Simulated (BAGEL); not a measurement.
# C3H8O2 (1,3-propanediol): HF/STO-3G (density fitting with cc-pvqz-jkfit)

Aim: the energy change on altering one bond length of C3H8O2 (1,3-propanediol) at HF/STO-3G (density fitting with cc-pvqz-jkfit), from 2 runs. 

The calculation is run with BAGEL 1.2.2.

2 further runs of the same task are left out: 2 that didn't finish. Runs told in other sessions of the task aren't counted.

## 1. The structure to begin with

C3H8O2: 13 atoms, total charge 0, spin state singlet. SMILES: `OCCCO`. The coordinates come from a PBE0-D4/def2-TZVP relaxation. This is one conformer, not always the lowest.

Bond lengths: O1–C2 1.414 Å, C2–C3 1.517 Å, C3–C4 1.517 Å, C4–O5 1.413 Å, O1–H6 0.961 Å, C2–H7 1.098 Å, C2–H8 1.094 Å, C3–H9 1.095 Å, C3–H10 1.099 Å, C4–H11 1.097 Å, C4–H12 1.094 Å, O5–H13 0.960 Å. Some angles: O1–C2–C3 113.3°, C2–C3–C4 113.0°, C3–C4–O5 112.8°, O1–C2–H7 110.9°, O1–C2–H8 105.5°, C3–C2–H7 109.9°, C3–C2–H8 110.0°, C2–O1–H6 108.2°, C2–C3–H9 109.3°, C2–C3–H10 109.2°.

## 2. The energy at HF/STO-3G (density fitting with cc-pvqz-jkfit)

Input file hf.json:

```json
{ "bagel" : [

{
  "title" : "molecule",
  "basis" : "sto-3g",
  "df_basis" : "cc-pvqz-jkfit",
  "angstrom" : true,
  "geometry" : [
    { "atom" : "O", "xyz" : [      -1.700630,      -0.003470,       1.174870 ] },
    { "atom" : "C", "xyz" : [      -0.319630,      -0.261510,       1.337730 ] },
    { "atom" : "C", "xyz" : [       0.526130,       0.253050,       0.188020 ] },
    { "atom" : "C", "xyz" : [       0.198030,      -0.412790,      -1.135130 ] },
    { "atom" : "O", "xyz" : [       1.011020,       0.045840,      -2.196220 ] },
    { "atom" : "H", "xyz" : [      -1.833810,       0.947480,       1.200030 ] },
    { "atom" : "H", "xyz" : [       0.046680,       0.152680,       2.286240 ] },
    { "atom" : "H", "xyz" : [      -0.231950,      -1.349500,       1.408190 ] },
    { "atom" : "H", "xyz" : [       1.584880,       0.091560,       0.416950 ] },
    { "atom" : "H", "xyz" : [       0.389740,       1.340160,       0.097900 ] },
    { "atom" : "H", "xyz" : [      -0.866850,      -0.287680,      -1.364810 ] },
    { "atom" : "H", "xyz" : [       0.386640,      -1.487450,      -1.061070 ] },
    { "atom" : "H", "xyz" : [       0.809710,       0.971640,      -2.352680 ] }
  ]
},

{ "title" : "hf" },

{ "title" : "print", "file" : "orbitals.molden", "orbitals" : true }

]}
```

On the command line:

```console
BAGEL_NUM_THREADS=1 BAGEL hf.json > hf.out
```

Output:

```text
* using 1 threads per process

  ===============================================================
  ===============================================================

  *** Geometry ***

  { "atom" : "O", "xyz" : [     -3.213725,     -0.006557,      2.220183 ] },
  { "atom" : "C", "xyz" : [     -0.604013,     -0.494182,      2.527943 ] },
  { "atom" : "C", "xyz" : [      0.994242,      0.478195,      0.355306 ] },
  { "atom" : "C", "xyz" : [      0.374222,     -0.780060,     -2.145085 ] },
  { "atom" : "O", "xyz" : [      1.910551,      0.086625,     -4.150254 ] },
  { "atom" : "H", "xyz" : [     -3.465399,      1.790478,      2.267728 ] },
  { "atom" : "H", "xyz" : [      0.088212,      0.288523,      4.320367 ] },
  { "atom" : "H", "xyz" : [     -0.438322,     -2.550185,      2.661093 ] },
  { "atom" : "H", "xyz" : [      2.994989,      0.173023,      0.787921 ] },
  { "atom" : "H", "xyz" : [      0.736502,      2.532535,      0.185004 ] },
  { "atom" : "H", "xyz" : [     -1.638109,     -0.543636,     -2.579117 ] },
  { "atom" : "H", "xyz" : [      0.730644,     -2.810873,     -2.005132 ] },
  { "atom" : "H", "xyz" : [      1.530130,      1.836133,     -4.445921 ] },

  Number of auxiliary basis functions:      938

  Since a DF basis is specified, we compute 2- and 3-index integrals:
    o Being stored without compression. Storage requirement is 0.008 GB

  Number of basis functions:       33
  Number of electrons      :       42

    * METHOD: MOLECULE                             1.05

  *** RHF ***

  === Nuclear Repulsion ===
   188.3680700715

      * DIIS with orbital gradients will be used.

  === RHF iteration (sto-3g) ===
      0       -264.42747052          0.01744088           0.07
      1       -264.52745178          0.00425703           0.07
      2       -264.53346026          0.00082697           0.07
      3       -264.53383679          0.00007845           0.07
      4       -264.53384071          0.00001989           0.07
      5       -264.53384096          0.00000339           0.07
      6       -264.53384096          0.00000087           0.07
      7       -264.53384096          0.00000026           0.07
      8       -264.53384096          0.00000005           0.07
      9       -264.53384096          0.00000001           0.07
     10       -264.53384096          0.00000000           0.07
    * SCF iteration converged.

    * Permanent dipole moment:
           (   -0.031658,    -0.755562,    -0.349662) a.u.

    * METHOD: HF                                   0.92

    * METHOD: PRINT                                0.00

  ===============================================================
```

Run time: 2.1 s. Hardware: 1 thread of Arm Neoverse V1, shared host; peak memory 0.092 GiB.

## 3. The distorted shape at the same level

Input file hf.json:

```json
{ "bagel" : [

{
  "title" : "molecule",
  "basis" : "sto-3g",
  "df_basis" : "cc-pvqz-jkfit",
  "angstrom" : true,
  "geometry" : [
    { "atom" : "O", "xyz" : [   -2.715568,   -0.620958,    2.554557 ] },
    { "atom" : "C", "xyz" : [   -1.334568,   -0.878998,    2.717417 ] },
    { "atom" : "C", "xyz" : [    0.526130,    0.253050,    0.188020 ] },
    { "atom" : "C", "xyz" : [    0.198030,   -0.412790,   -1.135130 ] },
    { "atom" : "O", "xyz" : [    1.011020,    0.045840,   -2.196220 ] },
    { "atom" : "H", "xyz" : [   -2.848748,    0.329992,    2.579717 ] },
    { "atom" : "H", "xyz" : [   -0.968258,   -0.464808,    3.665927 ] },
    { "atom" : "H", "xyz" : [   -1.246888,   -1.966988,    2.787877 ] },
    { "atom" : "H", "xyz" : [    1.584880,    0.091560,    0.416950 ] },
    { "atom" : "H", "xyz" : [    0.389740,    1.340160,    0.097900 ] },
    { "atom" : "H", "xyz" : [   -0.866850,   -0.287680,   -1.364810 ] },
    { "atom" : "H", "xyz" : [    0.386640,   -1.487450,   -1.061070 ] },
    { "atom" : "H", "xyz" : [    0.809710,    0.971640,   -2.352680 ] }
  ]
},
{ "title" : "hf" },
{ "title" : "print", "file" : "orbitals.molden", "orbitals" : true }

]}
```

On the command line:

```console
BAGEL_NUM_THREADS=1 BAGEL hf.json > hf.out
```

Output:

```text
* using 1 threads per process

  ===============================================================
  ===============================================================

  *** Geometry ***

  { "atom" : "O", "xyz" : [     -5.131680,     -1.173441,      4.827413 ] },
  { "atom" : "C", "xyz" : [     -2.521968,     -1.661065,      5.135174 ] },
  { "atom" : "C", "xyz" : [      0.994242,      0.478195,      0.355306 ] },
  { "atom" : "C", "xyz" : [      0.374222,     -0.780060,     -2.145085 ] },
  { "atom" : "O", "xyz" : [      1.910551,      0.086625,     -4.150254 ] },
  { "atom" : "H", "xyz" : [     -5.383354,      0.623595,      4.874959 ] },
  { "atom" : "H", "xyz" : [     -1.829742,     -0.878360,      6.927598 ] },
  { "atom" : "H", "xyz" : [     -2.356277,     -3.717069,      5.268324 ] },
  { "atom" : "H", "xyz" : [      2.994989,      0.173023,      0.787921 ] },
  { "atom" : "H", "xyz" : [      0.736502,      2.532535,      0.185004 ] },
  { "atom" : "H", "xyz" : [     -1.638109,     -0.543636,     -2.579117 ] },
  { "atom" : "H", "xyz" : [      0.730644,     -2.810873,     -2.005132 ] },
  { "atom" : "H", "xyz" : [      1.530130,      1.836133,     -4.445921 ] },

  Number of auxiliary basis functions:      938

  Since a DF basis is specified, we compute 2- and 3-index integrals:
    o Being stored without compression. Storage requirement is 0.008 GB

  Number of basis functions:       33
  Number of electrons      :       42

    * METHOD: MOLECULE                             1.11

  *** RHF ***

  === Nuclear Repulsion ===
   158.0742702558

      * DIIS with orbital gradients will be used.

  === RHF iteration (sto-3g) ===
      0       -263.98960744          0.02058845           0.08
      1       -263.90027487          0.02551072           0.08
      2       -264.16669923          0.00616781           0.08
      3       -264.18384753          0.00133368           0.08
      4       -264.18455256          0.00070769           0.08
      5       -264.18468788          0.00034070           0.08
      6       -264.18472401          0.00009394           0.08
      7       -264.18472734          0.00001597           0.08
      8       -264.18472751          0.00000639           0.08
      9       -264.18472754          0.00000166           0.08
     10       -264.18472755          0.00000063           0.08
     11       -264.18472755          0.00000009           0.08
     12       -264.18472755          0.00000004           0.08
     13       -264.18472755          0.00000002           0.08
     14       -264.18472755          0.00000001           0.08
    * SCF iteration converged.

    * Permanent dipole moment:
           (    0.472823,    -0.682813,    -0.741951) a.u.

    * METHOD: HF                                   1.35

    * METHOD: PRINT                                0.00

  ===============================================================
```

It took 2.6 s on 1 thread of Arm Neoverse V1, shared host; peak memory 0.093 GiB.

## 4. Outcome

At HF/STO-3G (density fitting with cc-pvqz-jkfit):

| quantity | value |
| --- | --- |
| first shape: total energy | -264.53384 Eh |
| first shape: dipole moment | 2.12 D |
| first shape: HOMO energy | -9.20 eV |
| first shape: LUMO energy | 15.01 eV |
| first shape: HOMO–LUMO gap | 24.21 eV |
| distorted shape: total energy | -264.18473 Eh |
| distorted shape: dipole moment | 2.83 D |
| distorted shape: HOMO energy | -3.96 eV |
| distorted shape: LUMO energy | 1.81 eV |
| distorted shape: HOMO–LUMO gap | 5.77 eV |
| energy change with the C2–C3 bond stretched from 1.517 to 3.338 Å | 9.500 eV |

In words: One bond (distorted shape) is far stretched, which a spin-restricted single reference describes badly; a broken-symmetry solution may lie lower. With the C2–C3 bond stretched from 1.517 to 3.338 Å the energy rises by 9.50 eV (917 kJ/mol). The first shape isn't relaxed at this level, so the change isn't measured from a minimum. A restricted reference can't describe the breaking bond well at this length. The minimal basis adds a large error of its own.
